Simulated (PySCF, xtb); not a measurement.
C5H5N, SMILES c1ncccc1.

GFN2-xTB run with xtb at its own geometry gives an orbital gap of 3.21 eV and a dipole moment of 2.10 D.

The structure is a stationary point at ωB97X-D3(BJ)/def2-SVP.

### Question
What does PySCF with PBE0/def2-TZVP give? (The exact figures need the calculation; the answer reports its results.)

### Answer
gap 6.56 eV (levels -7.41 and -0.85 eV), dipole 2.21 D.
